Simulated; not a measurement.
Nudged elastic band run: C₂H₇B

Input file:

```yaml
crystal:
  periodic: [false, false, false]
  atoms:
    - { symbol: B, position_ang: [0.347905, -0.101663, -0.057498] }
    - { symbol: C, position_ang: [0.691612, 0.048313, 1.477363] }
    - { symbol: H, position_ang: [-0.167364, -0.022427, 2.138263] }
    - { symbol: H, position_ang: [1.451437, -0.654933, 1.808381] }
    - { symbol: H, position_ang: [1.125036, 1.041696, 1.619865] }
    - { symbol: H, position_ang: [1.246113, -0.317284, -0.819511] }
    - { symbol: C, position_ang: [-1.116439, 0.013237, -0.639811] }
    - { symbol: H, position_ang: [-1.475188, -1.005479, -0.814936] }
    - { symbol: H, position_ang: [-1.828076, 0.488942, 0.029044] }
    - { symbol: H, position_ang: [-1.151137, 0.5096, -1.606561] }
basis:
  gaussian: { orbitals: "6-31G*" }
hamiltonian:
  xc: hf
neb:
  order_check: false
  images: 7
  f_tol: 0.03
  max_iterations: 60
  final_atoms:
    - { symbol: B, position_ang: [-0.30631346, 0.90297437, -1.72089595] }
    - { symbol: C, position_ang: [1.39062586, -0.25679468, 1.90837479] }
    - { symbol: H, position_ang: [0.3931423, -0.59011396, 2.17175759] }
    - { symbol: H, position_ang: [2.05868782, -0.42615255, 2.74482261] }
    - { symbol: H, position_ang: [1.37136198, 0.80030137, 1.67005266] }
    - { symbol: H, position_ang: [1.74266132, -0.81217262, 1.04695018] }
    - { symbol: C, position_ang: [-1.63697803, 0.22106301, -1.25792804] }
    - { symbol: H, position_ang: [-1.46612492, -0.82860144, -1.0168039] }
    - { symbol: H, position_ang: [-2.0306672, 0.71550454, -0.36939398] }
    - { symbol: H, position_ang: [-2.39249667, 0.27399395, -2.04233696] }
  initial_path:
    images:
      - { positions_ang: [[0.347905, -0.101663, -0.057498], [0.691612, 0.048313, 1.477363], [-0.167364, -0.022427, 2.138263], [1.451437, -0.654933, 1.808381], [1.125036, 1.041696, 1.619865], [1.246113, -0.317284, -0.819511], [-1.116439, 0.013237, -0.639811], [-1.475188, -1.005479, -0.814936], [-1.828076, 0.488942, 0.029044], [-1.151137, 0.5096, -1.606561]] }
      - { positions_ang: [[0.2611062, -0.07277218, -0.04299657], [0.78284073, 0.03552676, 1.47259158], [-0.10885389, -0.10614547, 2.05722687], [1.55009381, -0.6664891, 1.80785925], [1.15731598, 1.03397103, 1.68120525], [1.28195019, -0.22281087, -0.62346203], [-1.18288271, 0.00916359, -0.68084107], [-1.58445352, -0.99381267, -0.76359407], [-1.87495259, 0.57800192, -0.09570769], [-1.15826521, 0.405369, -1.67768252]] }
      - { positions_ang: [[0.17430739, -0.04388137, -0.02849514], [0.87406946, 0.02274052, 1.46782016], [-0.05034377, -0.18986393, 1.97619074], [1.64875062, -0.67804521, 1.80733749], [1.18959596, 1.02624606, 1.7425455], [1.31778738, -0.12833775, -0.42741306], [-1.24932641, 0.00509018, -0.72187114], [-1.69371903, -0.98214634, -0.71225214], [-1.92182918, 0.66706183, -0.22045938], [-1.16539342, 0.30113801, -1.74880403]] }
      - { positions_ang: [[0.08750859, -0.01499055, -0.01399371], [0.96529819, 0.00995427, 1.46304875], [0.00816634, -0.2735824, 1.89515461], [1.74740744, -0.68960131, 1.80681574], [1.22187594, 1.01852109, 1.80388576], [1.35362458, -0.03386462, -0.2313641], [-1.31577012, 0.00101677, -0.76290121], [-1.80298455, -0.97048001, -0.66091021], [-1.96870578, 0.75612175, -0.34521108], [-1.17252163, 0.19690701, -1.81992555]] }
      - { positions_ang: [[0.00070979, 0.01390027, 0.00050772], [1.05652691, -0.00283197, 1.45827733], [0.06667646, -0.35730087, 1.81411848], [1.84606425, -0.70115741, 1.80629398], [1.25415592, 1.01079611, 1.86522601], [1.38946177, 0.0606085, -0.03531513], [-1.38221383, -0.00305663, -0.80393128], [-1.91225006, -0.95881368, -0.60956827], [-2.01558237, 0.84518167, -0.46996277], [-1.17964984, 0.09267601, -1.89104706]] }
      - { positions_ang: [[-0.07604603, 0.23616879, -0.4298432], [1.14005165, -0.06632265, 1.57080169], [0.14829292, -0.41550414, 1.90352826], [1.89922014, -0.6324062, 2.04092614], [1.28345744, 0.95817243, 1.81643267], [1.47776166, -0.15758678, 0.2352512], [-1.44590488, 0.05297328, -0.91743047], [-1.80071878, -0.92626062, -0.71137718], [-2.01935357, 0.81276239, -0.44482057], [-1.48286155, 0.1380055, -1.92886954]] }
      - { positions_ang: [[-0.15280184, 0.45843732, -0.86019412], [1.22357639, -0.12981332, 1.68332606], [0.22990938, -0.47370741, 1.99293804], [1.95237603, -0.56365498, 2.2755583], [1.31275895, 0.90554874, 1.76763934], [1.56606154, -0.37578206, 0.50581753], [-1.50959593, 0.10900319, -1.03092966], [-1.68918749, -0.89370756, -0.81318609], [-2.02312478, 0.7803431, -0.41967837], [-1.78607325, 0.18333498, -1.96669201]] }
      - { positions_ang: [[-0.22955765, 0.68070585, -1.29054503], [1.30710112, -0.193304, 1.79585042], [0.31152584, -0.53191069, 2.08234781], [2.00553193, -0.49490376, 2.51019045], [1.34206046, 0.85292506, 1.718846], [1.65436143, -0.59397734, 0.77638385], [-1.57328698, 0.1650331, -1.14442885], [-1.57765621, -0.8611545, -0.91499499], [-2.02689599, 0.74792382, -0.39453618], [-2.08928496, 0.22866446, -2.00451449]] }
      - { positions_ang: [[-0.30631346, 0.90297437, -1.72089595], [1.39062586, -0.25679468, 1.90837479], [0.3931423, -0.59011396, 2.17175759], [2.05868782, -0.42615255, 2.74482261], [1.37136198, 0.80030137, 1.67005266], [1.74266132, -0.81217262, 1.04695018], [-1.63697803, 0.22106301, -1.25792804], [-1.46612492, -0.82860144, -1.0168039], [-2.0306672, 0.71550454, -0.36939398], [-2.39249667, 0.27399395, -2.04233696]] }
```

Run as:

```bash
$ dft run input.yaml --threads 1 --pin off --max-ram 2048MiB --backend cpu --events-out ev --progress --plain --runs-dir out
```

Output, in part (warnings, iteration lines, the closing report on the highest movable image, with atoms numbered from 0):

```
NEB end point (image 0): max|allowed force component| = 1.971e-2 eV/Å (the criterion of neb.relax_end_points is 1.000e-2)
NEB end point (image 8): max|allowed force component| = 2.733e-2 eV/Å (the criterion of neb.relax_end_points is 1.000e-2)
NEB iter   1: max|band force component| = 7.377e0 eV/Å  barrier→ = 6.7015 eV  barrier← = 3.5758 eV  Δτ_max = 0.1976 Å  (264 SCF iters)
NEB iter   2: max|band force component| = 3.261e0 eV/Å  barrier→ = 5.0830 eV  barrier← = 1.9573 eV  Δτ_max = 0.1970 Å  (201 SCF iters)
NEB iter   3: max|band force component| = 2.128e0 eV/Å  barrier→ = 5.0051 eV  barrier← = 1.8794 eV  Δτ_max = 0.1940 Å  (197 SCF iters)
NEB iter   4: max|band force component| = 1.534e0 eV/Å  barrier→ = 5.5598 eV  barrier← = 2.4341 eV  Δτ_max = 0.1944 Å  (187 SCF iters)
NEB iter   5: max|band force component| = 1.469e1 eV/Å  barrier→ = 5.5087 eV  barrier← = 2.3830 eV  Δτ_max = 0.1000 Å  (188 SCF iters)
NEB iter   6: max|band force component| = 5.234e0 eV/Å  barrier→ = 5.1564 eV  barrier← = 2.0307 eV  Δτ_max = 0.2000 Å  (177 SCF iters)
NEB iter   7: max|band force component| = 1.752e0 eV/Å  barrier→ = 5.0253 eV  barrier← = 1.8996 eV  Δτ_max = 0.1759 Å  (177 SCF iters)
NEB iter   8: max|band force component| = 1.056e0 eV/Å  barrier→ = 4.5543 eV  barrier← = 1.4286 eV  Δτ_max = 0.2000 Å  (177 SCF iters)
NEB iter   9: max|band force component| = 5.035e0 eV/Å  barrier→ = 4.7761 eV  barrier← = 1.6504 eV  Δτ_max = 0.0990 Å  (177 SCF iters)
NEB iter  10: max|band force component| = 2.838e0 eV/Å  barrier→ = 4.8428 eV  barrier← = 1.7171 eV  Δτ_max = 0.0997 Å  (165 SCF iters)
NEB iter  11: max|band force component| = 2.012e0 eV/Å  barrier→ = 5.0352 eV  barrier← = 1.9095 eV  CI = image 3  Δτ_max = 0.1925 Å  (164 SCF iters)
NEB iter  12: max|band force component| = 7.120e-1 eV/Å  barrier→ = 5.2229 eV  barrier← = 2.0972 eV  CI = image 3  Δτ_max = 0.1564 Å  (177 SCF iters)
NEB iter  13: max|band force component| = 6.646e-1 eV/Å  barrier→ = 5.1597 eV  barrier← = 2.0340 eV  CI = image 3  Δτ_max = 0.1333 Å  (160 SCF iters)
NEB iter  14: max|band force component| = 2.667e-1 eV/Å  barrier→ = 5.1269 eV  barrier← = 2.0012 eV  CI = image 3  Δτ_max = 0.1035 Å  (163 SCF iters)
NEB iter  15: max|band force component| = 1.571e-1 eV/Å  barrier→ = 5.1178 eV  barrier← = 1.9921 eV  CI = image 3  Δτ_max = 0.1998 Å  (158 SCF iters)
NEB iter  16: max|band force component| = 4.351e-1 eV/Å  barrier→ = 5.0869 eV  barrier← = 1.9612 eV  CI = image 3  Δτ_max = 0.1002 Å  (178 SCF iters)
NEB iter  17: max|band force component| = 2.662e-1 eV/Å  barrier→ = 5.0692 eV  barrier← = 1.9435 eV  CI = image 3  Δτ_max = 0.1003 Å  (156 SCF iters)
NEB iter  18: max|band force component| = 3.050e-1 eV/Å  barrier→ = 5.0524 eV  barrier← = 1.9267 eV  CI = image 3  Δτ_max = 0.0501 Å  (157 SCF iters)
NEB iter  19: max|band force component| = 1.771e-1 eV/Å  barrier→ = 5.0447 eV  barrier← = 1.9190 eV  CI = image 3  Δτ_max = 0.0501 Å  (156 SCF iters)
NEB iter  20: max|band force component| = 1.562e-1 eV/Å  barrier→ = 5.0378 eV  barrier← = 1.9121 eV  CI = image 3  Δτ_max = 0.0501 Å  (157 SCF iters)
NEB iter  21: max|band force component| = 1.226e-1 eV/Å  barrier→ = 5.0321 eV  barrier← = 1.9065 eV  CI = image 3  Δτ_max = 0.0502 Å  (157 SCF iters)
NEB iter  22: max|band force component| = 1.381e-1 eV/Å  barrier→ = 5.0283 eV  barrier← = 1.9026 eV  CI = image 3  Δτ_max = 0.0251 Å  (157 SCF iters)
NEB iter  23: max|band force component| = 1.026e-1 eV/Å  barrier→ = 5.0271 eV  barrier← = 1.9014 eV  CI = image 3  Δτ_max = 0.0251 Å  (159 SCF iters)
NEB iter  24: max|band force component| = 1.267e-1 eV/Å  barrier→ = 5.0266 eV  barrier← = 1.9009 eV  CI = image 3  Δτ_max = 0.0125 Å  (159 SCF iters)
NEB iter  25: max|band force component| = 9.162e-2 eV/Å  barrier→ = 5.0266 eV  barrier← = 1.9009 eV  CI = image 3  Δτ_max = 0.0063 Å  (158 SCF iters)
NEB iter  26: max|band force component| = 2.452e-2 eV/Å  barrier→ = 5.0265 eV  barrier← = 1.9008 eV  CI = image 3  Δτ_max = 0.0000 Å  (352 SCF iters)
Total energy: -2838.36279793 eV, -104.3079089125 hartree
Atom 0 at     0.370067     0.422536    -0.646358 Å, force    -0.004685     0.001915     0.001666 eV/Å
Atom 1 at     0.752336     0.073707     1.343375 Å, force    -0.003382     0.002177     0.007927 eV/Å
Atom 2 at    -0.118829     0.544294     1.779575 Å, force     0.000864    -0.001066    -0.001461 eV/Å
Atom 3 at     0.673699    -1.005635     1.355179 Å, force     0.000992    -0.001009    -0.002967 eV/Å
Atom 4 at     1.641202     0.380212     1.884149 Å, force    -0.000636    -0.000672    -0.003074 eV/Å
Atom 5 at     1.283460     0.618219     0.193473 Å, force     0.005043     0.001296    -0.000335 eV/Å
Atom 6 at    -1.086838    -0.165555    -0.690229 Å, force     0.006192    -0.004989    -0.001560 eV/Å
Atom 7 at    -1.184093    -1.143929    -0.224065 Å, force    -0.002959     0.000191     0.000639 eV/Å
Atom 8 at    -1.753398     0.510274    -0.152254 Å, force     0.001155     0.002486    -0.001123 eV/Å
Atom 9 at    -1.453706    -0.234121    -1.708244 Å, force    -0.002584    -0.000329     0.000287 eV/Å
Dipole moment:    -0.172329    -0.153432     0.347705 e Å
```

The run converged. A structure lower than the last end lies on the path between it and the top, so the climb from that side starts below the end, which may itself be a saddle point or a shallow side well. Neighbouring images differ by up to 5.0 eV, so the band resolves the path poorly. A vibrational analysis at the climbing image gives one clearly imaginary mode, 1605i cm⁻¹: a first-order saddle point. The orbitals stay closed-shell, which can raise the energy where a bond breaks towards radicals; this wasn't checked here.

Final band (atoms are numbered from 1 in the order of the input):

```tsv
image	path coordinate (Å)	energy (eV)	B1–C2 (Å)	B1–H6 (Å)	C2–H6 (Å)
0	0.00	0.00	1.58	1.20	2.39
1	1.35	0.01	1.58	1.20	2.38
2	2.69	0.03	1.58	1.19	2.41
3	4.04	5.03	2.06	1.26	1.38
4	5.25	3.26	3.11	2.36	1.08
5	6.46	3.12	3.91	3.20	1.08
6	7.68	3.12	4.10	3.26	1.08
7	8.89	3.12	4.13	3.31	1.08
8	10.10	3.13	4.17	3.85	1.08
```

The run took 88 s on 1 thread of Intel(R) Xeon(R) 6975P-C (Granite Rapids), with other jobs on the host, peak memory 0.12 GiB.
